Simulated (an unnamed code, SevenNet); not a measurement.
Elastic constant C11 (GPa) of solids drawn from the class of intermetallic compounds, at two levels: the machine-learned potential SevenNet-0 (trained on PBE and PBE+U data), and PBE (unnamed code, plane waves, PAW).

| solid | SevenNet-0 | PBE | shift (%) |
|---|---|---|---|
| L1₀ (CuAu-type) FePt | 212 | 370 | +75 |
| CsCl-type CuZn | 118 | 125 | +5.9 |
| L1₂ (Cu3Au-type) Cu₃Au | 177 | 180 | +1.7 |
| L1₂ (Cu3Au-type) Ni₃Al | 215 | 247 | +14.9 |
| L1₂ (Cu3Au-type) Ni₃Fe | 218 | 276 | +27 |
| L1₂ (Cu3Au-type) Al₃Sc | 103 | 180 | +75 |
| fluorite PtAl₂ | 149 | 172 | +15.4 |
| L1₂ (Cu3Au-type) Pt₃Ti | 301 | 345 | +14.6 |
| antifluorite Mg₂Ge | 76.4 | 107 | +40 |
| L1₀ (CuAu-type) CuAu | 166 | 162 | -2.4 |

The shifts run from -2.4 % to +75 %, with a median of +15.2 %.

Over all 10 rows PBE is the larger in 9.

The unnamed code's runs of these crystals have no spin polarisation, but for L1₀ (CuAu-type) FePt, L1₂ (Cu3Au-type) Ni3Al, L1₂ (Cu3Au-type) Ni3Fe.

Density-functional runs with spin start from parallel moments for L1₀ (CuAu-type) FePt, parallel moments for L1₂ (Cu3Au-type) Ni3Al, parallel moments for L1₂ (Cu3Au-type) Ni3Fe.

Spin–orbit coupling is left out, also for the solids with elements from indium on (L1₀ (CuAu-type) FePt, L1₂ (Cu3Au-type) Cu3Au, fluorite PtAl2, L1₂ (Cu3Au-type) Pt3Ti, L1₀ (CuAu-type) CuAu); its size isn't shown.

For the L1₀ crystals, C11 is taken along the a axis of the primitive tetragonal cell, which is the diagonal of the square base of the usual face-centred CuAu-type cell.

Each level is taken at its own relaxed cell. The unnamed code's density-functional and Hartree–Fock values are scalar-relativistic unless marked +SOC, with PAW data made under PBE.
